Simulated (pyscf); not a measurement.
HCl + [HB–Cl]• → Cl–BH–Cl + H• (atom transfer; doublet surface; Cl–H broken, B–Cl formed). Optimised with ωB97X-D3(BJ)/def2-SVP in PySCF. Correlated levels are frozen-core, on RHF or UHF. ΔMP2 is the change of the MP2 total energy from the triple- to the quadruple-zeta basis. Energies in kcal/mol from the separated reactants.

```tsv
level	barrier	reaction energy
PBE/def2-TZVP	-6.0	-18.8
r²SCAN/def2-TZVP	-3.2	-16.5
PBE0-D3(BJ)/def2-TZVP	?	-19.3
HF/def2-TZVP	23.3	-16.5
CCSD/def2-TZVPP	8.6	-15.3
CCSD(T)/def2-TZVPP	6.2	-16.7
CCSD(T)/def2-TZVPP + ΔMP2(QZVPP)	?	?
```

Q: Complete the blanks.

A: 
- PBE0-D3(BJ)/def2-TZVP, barrier: -2.8
- CCSD(T)/def2-TZVPP + ΔMP2(QZVPP), barrier: 4.9
- CCSD(T)/def2-TZVPP + ΔMP2(QZVPP), reaction energy: -16.8

Of the functionals in the table, PBE0-D3(BJ) is closest to CCSD(T)/def2-TZVPP + ΔMP2(QZVPP) in the barrier (7.7 kcal/mol apart) and PBE least close (10.9 kcal/mol); that level has limits of its own. At PBE, r²SCAN, PBE0-D3(BJ) this geometry lies under the reactants; that is no barrier but a single point on another level's saddle. One saddle was located; it need not be the lowest between these sides. The angle at the transferred Cl is 118°, so B, Cl and H are bent at this saddle. The CCSD(T) − MP2 part came from the unnamed code, without density fitting, on the same reference.
